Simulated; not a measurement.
Input (CCSD(T)/def2-QZVPPD):
A basis named .json is the Basis Set Exchange file of that set.

Input:
```yaml
crystal:
  periodic: [false, false, false]
  atoms:
    - {symbol: Na, position_ang: [-0.00000000, -0.00000000, -1.52722632]}
    - {symbol: Na, position_ang: [0.00000000, 0.00000000, 1.52722632]}
basis:
  gaussian:
    orbitals: def2-QZVPPD.json
magnetization: {spin_polarized: true, initial_magnetization: 2}
correlation: {method: ccsd_t, electrons: outside_noble_gas}
```

Output:

```
Functional definition: HF
integrals: 0.27 GiB planned
724 factors; integrals over basis functions are off by at most 1.1e-3 eV
mean field: 0.29 GiB planned
mean field evaluation 1: about -8808.2314 eV, gradient 1.5e0 eV
mean field evaluation 2: about -8808.2390 eV, gradient 1.5e0 eV
mean field evaluation 4: about -8808.3376 eV, gradient 2.2e-1 eV
mean field evaluation 8: about -8808.3411 eV, gradient 3.9e-6 eV
mean field evaluation 16: about -8808.3389 eV, gradient 2.2e-1 eV
mean field evaluation 32: about -8807.8839 eV, gradient 3.7e-1 eV
mean field evaluation 64: about -8808.3388 eV, gradient 2.0e-1 eV
mean field evaluation 96: about -8804.9610 eV, gradient 2.7e0 eV
mean field evaluation 128: about -8806.2968 eV, gradient 4.3e-1 eV
mean field evaluation 160: about -8805.3883 eV, gradient 2.6e-1 eV
mean field evaluation 192: about -8804.4624 eV, gradient 2.4e0 eV
mean field evaluation 224: about -8807.0557 eV, gradient 1.6e-1 eV
mean field evaluation 256: about -8806.3020 eV, gradient 1.7e-1 eV
mean field evaluation 288: about -8805.3943 eV, gradient 4.8e-2 eV
mean field evaluation 320: about -8804.9415 eV, gradient 1.4e-4 eV
mean field evaluation 352: about -8807.8383 eV, gradient 9.7e-2 eV
mean field evaluation 384: about -8806.3027 eV, gradient 2.6e-2 eV
mean field evaluation 416: about -8805.8687 eV, gradient 1.2e-1 eV
mean field evaluation 448: about -8805.3947 eV, gradient 3.7e-4 eV
mean field -8808.34110380 eV, -323.7005650567 hartree, gradient 7.3e-6 eV, S^2 2.000125; 17 other end points of the search recorded, 0 dependent functions left out
determinant -8808.34110380 eV, -323.7005650567 hartree, with singles and doubles -8808.44796711 eV, -323.7044922109 hartree
determinant -8807.83911573 eV, -323.6821173353 hartree, with singles and doubles -8807.96266870 eV, -323.6866578230 hartree
determinant -8807.05889388 eV, -323.6534447111 hartree, with singles and doubles -8807.17719409 eV, -323.6577921638 hartree
determinant -8806.30283135 eV, -323.6256599258 hartree, with singles and doubles -8806.41883645 eV, -323.6299230346 hartree
determinant -8806.13349964 eV, -323.6194371003 hartree, with singles and doubles -8806.24809373 eV, -323.6236483553 hartree
determinant -8805.86954231 eV, -323.6097368473 hartree, with singles and doubles -8805.95902872 eV, -323.6130254121 hartree
determinant -8805.39465198 eV, -323.5922849493 hartree, with singles and doubles -8805.62081222 eV, -323.6005961850 hartree
determinant -8804.94145450 eV, -323.5756302491 hartree, with singles and doubles -8805.13689221 eV, -323.5828124525 hartree
determinant -8808.34110380 eV, -323.7005650567 hartree, with singles and doubles -8808.44723868 eV, -323.7044654416 hartree
determinant -8807.83911573 eV, -323.6821173353 hartree, with singles and doubles -8807.96190823 eV, -323.6866298765 hartree
10 core orbitals not correlated
reference -8808.34110380 eV, -323.7005650567 hartree; 2, 0 occupied and 104, 106 virtual orbitals, 724 factors
second order -0.05440449 eV of doubles, -0.00000000 eV of singles
coupled cluster: 0.61 GiB planned
cycle   1  -0.10613488 eV  change    1.7e-9 eV  update   1.1e-6
perturbative correction 0.00000000 eV, 0.0000000000 hartree
Total energy: -8808.44723868 eV, -323.7044654416 hartree
```

This state (charge 0, triplet) is run at the relaxed geometry of the species with charge 0 and multiplicity 1, and is a spin state other than that species' own.
